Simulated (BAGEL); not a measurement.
# HF/6-31G(d) (density fitting with qzvpp-jkfit, spherical functions) run of BH3Cl− (SMILES [H][B-]([H])([H])Cl)

What is the vertical singlet–triplet gap of BH3Cl− at HF/6-31G* (density fitting with qzvpp-jkfit, spherical functions)? 

The results are computed with BAGEL 1.2.2.

5 further runs of the same task are left out: 4 that didn't finish, 1 set aside as unsound or not needed.

### 1 The molecule

The species is BH3Cl− (5 atoms), meant as a singlet with charge -1. As SMILES, `[H][B-]([H])([H])Cl`. The shape is that of a GFN2-xTB optimisation.

Bond lengths: B1–Cl2 1.875 Å, B1–H3 1.207 Å, B1–H4 1.208 Å, B1–H5 1.207 Å. Angles: Cl2–B1–H3 106.7°, Cl2–B1–H4 106.7°, Cl2–B1–H5 106.7°, H3–B1–H4 112.1°, H3–B1–H5 112.2°, H4–B1–H5 112.1°.

### 2 The energy at HF/6-31G(d) (density fitting with qzvpp-jkfit, spherical functions)

Input file calc.json:

```json
{ "bagel" : [

{
  "title" : "molecule",
  "basis" : "6-31gs.json",
  "df_basis" : "qzvpp-jkfit",
  "angstrom" : "true",
  "geometry" : [
    { "atom" : "B", "xyz" : [      -0.001280,       0.001630,      -0.167010 ] },
    { "atom" : "Cl", "xyz" : [       0.013600,      -0.021140,       1.707330 ] },
    { "atom" : "H", "xyz" : [       1.152300,       0.011380,      -0.522240 ] },
    { "atom" : "H", "xyz" : [      -0.586640,       1.005700,      -0.497000 ] },
    { "atom" : "H", "xyz" : [      -0.577980,      -0.997580,      -0.521080 ] }
  ]
},

{
  "title" : "hf",
  "charge" : -1
},

{
  "title" : "print",
  "file" : "orbitals.molden",
  "orbitals" : "true"
}

]}
```

The basis set 6-31G* is read from a file made from the Basis Set Exchange's data (not shown).

The run is started by

```
$ BAGEL_NUM_THREADS=1 BAGEL calc.json > calc.out
```

Output:

```text
* using 1 threads per process

  ===============================================================
  ===============================================================

  *** Geometry ***

  { "atom" : "B", "xyz" : [     -0.002419,      0.003080,     -0.315603 ] },
  { "atom" : "Cl", "xyz" : [      0.025700,     -0.039949,      3.226386 ] },
  { "atom" : "H", "xyz" : [      2.177531,      0.021505,     -0.986891 ] },
  { "atom" : "H", "xyz" : [     -1.108589,      1.900498,     -0.939194 ] },
  { "atom" : "H", "xyz" : [     -1.092224,     -1.885153,     -0.984698 ] },

  Number of auxiliary basis functions:      257

  Since a DF basis is specified, we compute 2- and 3-index integrals:
    o Being stored without compression. Storage requirement is 0.003 GB

  Number of basis functions:       38
  Number of electrons      :       25

    * METHOD: MOLECULE                             0.05

  *** RHF ***

  === Nuclear Repulsion ===
    42.1397214381

      * DIIS with orbital gradients will be used.

  === RHF iteration (6-31gs.json) ===
      0       -485.89733760          0.01526244           0.01
      1       -485.94392726          0.00458309           0.01
      2       -485.94782173          0.00122570           0.01
      3       -485.94811376          0.00014498           0.01
      4       -485.94811966          0.00003011           0.01
      5       -485.94811993          0.00000832           0.01
      6       -485.94811994          0.00000218           0.01
      7       -485.94811994          0.00000055           0.01
      8       -485.94811994          0.00000012           0.01
      9       -485.94811994          0.00000003           0.01
     10       -485.94811994          0.00000001           0.01
    * SCF iteration converged.

    * Permanent dipole moment:
           (   -0.007400,     0.012173,    -0.885303) a.u.

    * METHOD: HF                                   0.11

    * METHOD: PRINT                                0.00

  ===============================================================
```

Run time: 0.28 s. Hardware: 1 thread of Arm Neoverse V1, shared host.

### 3 The triplet, same level

Input file calc.json:

```json
{ "bagel": [

{
  "title": "molecule",
  "basis": "6-31gs.json",
  "df_basis": "qzvpp-jkfit",
  "angstrom": true,
  "geometry": [
    { "atom": "B", "xyz": [   -0.001280,    0.001630,   -0.167010 ] },
    { "atom": "Cl", "xyz": [    0.013600,   -0.021140,    1.707330 ] },
    { "atom": "H", "xyz": [    1.152300,    0.011380,   -0.522240 ] },
    { "atom": "H", "xyz": [   -0.586640,    1.005700,   -0.497000 ] },
    { "atom": "H", "xyz": [   -0.577980,   -0.997580,   -0.521080 ] }
  ]
},
{
  "title": "uhf",
  "charge": -1,
  "nopen": 2
},
{
  "title": "print",
  "file": "orbitals.molden",
  "orbitals": true
}

]}
```

The basis set 6-31G* is read from a file made from the Basis Set Exchange's data (not shown).

The run is started by

```
$ BAGEL_NUM_THREADS=1 BAGEL calc.json > calc.out
```

Output:

```text
* using 1 threads per process

  ===============================================================
  ===============================================================

  *** Geometry ***

  { "atom" : "B", "xyz" : [     -0.002419,      0.003080,     -0.315603 ] },
  { "atom" : "Cl", "xyz" : [      0.025700,     -0.039949,      3.226386 ] },
  { "atom" : "H", "xyz" : [      2.177531,      0.021505,     -0.986891 ] },
  { "atom" : "H", "xyz" : [     -1.108589,      1.900498,     -0.939194 ] },
  { "atom" : "H", "xyz" : [     -1.092224,     -1.885153,     -0.984698 ] },

  Number of auxiliary basis functions:      257

  Since a DF basis is specified, we compute 2- and 3-index integrals:
    o Being stored without compression. Storage requirement is 0.003 GB

  Number of basis functions:       38
  Number of electrons      :       25

    * METHOD: MOLECULE                             0.05

  *** Open-shell HF ***

  === Nuclear Repulsion ===
    42.1397214381

      * DIIS with orbital gradients will be used.

  === UHF iteration (6-31gs.json) ===
      0       -485.54229422          0.03284694           0.01
      1       -485.60281609          0.01184590           0.01
      2       -485.61070357          0.00473466           0.01
      3       -485.61231824          0.00157059           0.01
      4       -485.61321619          0.00120133           0.01
      5       -485.61400341          0.00112019           0.01
      6       -485.61470281          0.00107439           0.01
      7       -485.61539415          0.00104643           0.01
      8       -485.61770768          0.00078438           0.01
      9       -485.61833582          0.00042547           0.01
     10       -485.61844402          0.00045116           0.01
     11       -485.61854442          0.00024697           0.01
     12       -485.61855756          0.00024260           0.01
     13       -485.61860177          0.00010737           0.01
     14       -485.61861079          0.00005998           0.01
     15       -485.61861351          0.00002197           0.01
     16       -485.61861374          0.00001447           0.01
     17       -485.61861393          0.00000959           0.01
     18       -485.61861402          0.00000679           0.01
     19       -485.61861408          0.00000551           0.01
     20       -485.61861410          0.00000531           0.01
     21       -485.61861413          0.00000526           0.01
     22       -485.61861416          0.00000522           0.01
     23       -485.61861420          0.00000520           0.01
     24       -485.61861422          0.00000520           0.01
     25       -485.61861427          0.00000519           0.01
     26       -485.61861434          0.00000518           0.01
     27       -485.61861445          0.00000516           0.01
     28       -485.61861491          0.00000506           0.01
     29       -485.61861575          0.00000498           0.01
     30       -485.61861585          0.00000490           0.01
     31       -485.61861758          0.00000589           0.01
     32       -485.61861852          0.00000731           0.01
     33       -485.61861892          0.00000565           0.01
     34       -485.61862063          0.00002191           0.01
     35       -485.61862044          0.00001967           0.01
     36       -485.61862007          0.00000730           0.01
     37       -485.61862028          0.00000597           0.01
     38       -485.61862090          0.00000573           0.01
     39       -485.61862121          0.00000341           0.01
     40       -485.61862140          0.00000227           0.01
     41       -485.61862138          0.00000207           0.01
     42       -485.61862186          0.00000913           0.01
     43       -485.61862173          0.00000136           0.01
     44       -485.61862174          0.00000120           0.01
     45       -485.61862175          0.00000123           0.01
     46       -485.61862179          0.00000099           0.01
     47       -485.61862185          0.00000088           0.01
     48       -485.61862187          0.00000076           0.01
     49       -485.61862189          0.00000072           0.01
     50       -485.61862191          0.00000065           0.01
     51       -485.61862194          0.00000060           0.01
     52       -485.61862194          0.00000050           0.01
     53       -485.61862195          0.00000045           0.01
     54       -485.61862196          0.00000039           0.01
     55       -485.61862197          0.00000033           0.01
     56       -485.61862197          0.00000025           0.01
     57       -485.61862198          0.00000021           0.01
     58       -485.61862198          0.00000015           0.01
     59       -485.61862198          0.00000010           0.01
     60       -485.61862198          0.00000008           0.01
     61       -485.61862198          0.00000005           0.01
     62       -485.61862198          0.00000003           0.01
     63       -485.61862198          0.00000002           0.01
     64       -485.61862198          0.00000001           0.01
    * SCF iteration converged.

    * S^2 (UHF) is 2.0154

    * Permanent dipole moment:
           (    0.033255,    -0.067849,    -2.068720) a.u.

    * METHOD: UHF                                  0.83

    * METHOD: PRINT                                0.00

  ===============================================================
```

It took 1 s on 1 thread of Arm Neoverse V1, shared host.

### 4 Outcome

At HF/6-31G* (density fitting with qzvpp-jkfit, spherical functions):

| quantity | value |
| --- | --- |
| singlet: total energy | -485.94812 Eh |
| singlet: HOMO energy | -4.73 eV |
| singlet: LUMO energy | 12.69 eV |
| singlet: HOMO–LUMO gap (to an unbound level, set by the basis) | 17.41 eV |
| triplet: total energy | -485.61862 Eh |
| triplet: ⟨S²⟩ | 2.015 |
| vertical energy of the triplet above the singlet | 8.966 eV |

What this shows: At this shape the triplet lies 8.97 eV (207 kcal/mol) above the singlet. For an anion a state so high probably lies above electron detachment.
